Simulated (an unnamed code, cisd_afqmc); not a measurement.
System: CH₃, charge 0, doublet. CH3 (SMILES [CH3], doublet).
B3LYP-D3(BJ)/def2-TZVP minimum from the unnamed code:
```xyz
4

C      0.0000     0.0000     0.0000
H      0.0036     1.0786    -0.0270
H      0.9326    -0.5425     0.0110
H     -0.9362    -0.5361     0.0160
```
Charge 0, spin multiplicity 2.

Total energies in aug-cc-pVTZ, 7 correlated electrons, 1 frozen orbitals. UHF or UKS for unpaired electrons; spin-orbit terms are left out. Correlated methods leave the cores frozen. No relativity. AFQMC/CISD: phaseless, guided by CISD from CCSD amplitudes; bars are statistical, one sigma. Outlying blocks are dropped, and bars are widened where a walk drifts. Over all cases where full CI ran beside it in this data, AFQMC minus full CI had a median of +0.1 mEh and passed +0.4 mEh in a tenth of the cases.

The bar of a AFQMC/CISD walk is widened from 0.09 to 0.11 mEh, since its error had not levelled off in the blocking analysis, or few joins of blocks were possible.

```json
[
 {"method": "HF", "program": "unnamed code", "energy (Eh)": "-39.57796", "minus CCSDT(Q) (mEh)": "186.31"},
 {"method": "MP2", "program": "unnamed code", "energy (Eh)": "-39.73828", "minus CCSDT(Q) (mEh)": "25.99"},
 {"method": "CCSD", "program": "unnamed code", "energy (Eh)": "-39.75868", "minus CCSDT(Q) (mEh)": "5.59"},
 {"method": "CCSD(T)", "program": "unnamed code", "energy (Eh)": "-39.76366", "minus CCSDT(Q) (mEh)": "0.61"},
 {"method": "CCSDT(Q)", "program": "unnamed code", "energy (Eh)": "-39.76427", "minus CCSDT(Q) (mEh)": "0.00"},
 {"method": "AFQMC/CISD", "program": "cisd_afqmc", "energy (Eh)": "-39.7643 ± 0.0001", "minus CCSDT(Q) (mEh)": "-0.1 ± 0.1"}
]
```

Rough core times of the unnamed code's runs on a shared machine: CCSD(T) under 20 s, CCSDT(Q) 10 min.
